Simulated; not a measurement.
# Ligand exchange through a proton shuttle

Start structure (AlH₇O₂, singlet), relaxed at PBE0-D4/def2-TZVP:

```
atom    x (Å)    y (Å)    z (Å)
 Al1  -1.2148   0.3580  -0.7191
  H2  -0.9945  -1.1712  -0.1966
  H3  -1.1186   0.5626  -2.3009
  H4  -2.2696   1.1913   0.1331
  H5   1.0094   0.3586   0.3662
  O6   0.5373   1.0534  -0.1800
  H7   0.4298  -1.4272   0.7225
  O8   1.2747  -1.0717   1.0663
  H9   1.1023   1.3132  -0.9133
 H10   1.2441  -1.1670   2.0219
```

The step: AlH₃ + H₂O + H₂O → AlH₃O ([OH][AlH2]) + H₂O + H₂; bonds formed: H2–H7, H5–O8; dative contacts that become bonds: Al1–O6; bonds broken: Al1–H2, H5–O6, H7–O8. Program: an electronic-structure code. Basis: def2-TZVPP and def2-QZVPP. Cores are frozen in the correlated methods. Extrapolation: Hartree–Fock as exp(−7.88 √X), correlation as X^−2.97. Energies below are by CCSD(T) at an estimated basis limit (MP2 extrapolated from triple and quadruple zeta, plus CCSD(T) − MP2 in triple zeta).

Q: What are the electronic barrier and the energy of the step, from the start structure to the end structure? (An estimate is asked for; the value comes from the calculation.)

A: Computed: Barrier 0.587 eV; step energy -0.170 eV (downhill); reverse barrier, their difference, 0.757 eV. Barrier and step energy count from the start structure, the reverse barrier from the end structure.

The saddle point: One imaginary mode of 1038i cm⁻¹.
| pair | start (Å) | saddle (Å) | end (Å) |
| --- | --- | --- | --- |
| Al1–O6 | 1.96 | 1.82 | 1.72 |
| H2–H7 | 1.71 | 1.05 | 0.76 |
| H5–O8 | 1.61 | 1.10 | 0.97 |
| Al1–H2 | 1.63 | 1.74 | 2.15 |
| H5–O6 | 1.00 | 1.34 | 1.89 |
| H7–O8 | 0.98 | 1.19 | 2.16 |

Zero-point energy (harmonic, PBE0-D4): ZPE is 1.934 eV at the start and 1.801 eV at the saddle, so the barrier goes from 0.587 to 0.454 eV.

T1 diagnostic: at most 0.011.

The step is the kind of ligand exchange by which a precursor binds to a hydroxyl group, or is hydrolysed, in atomic layer deposition of oxides.

Labels in which every atom is bracketed show which atoms are joined, not bond orders.

For scale, one of the runs: CCSD(T)/def2-TZVPP, 202 basis functions (an equivalent command: `dft run in.yaml --threads 2`). Hardware: 2 CPU threads, shared host. Wall time 36 s; peak host memory 2.7 GiB.
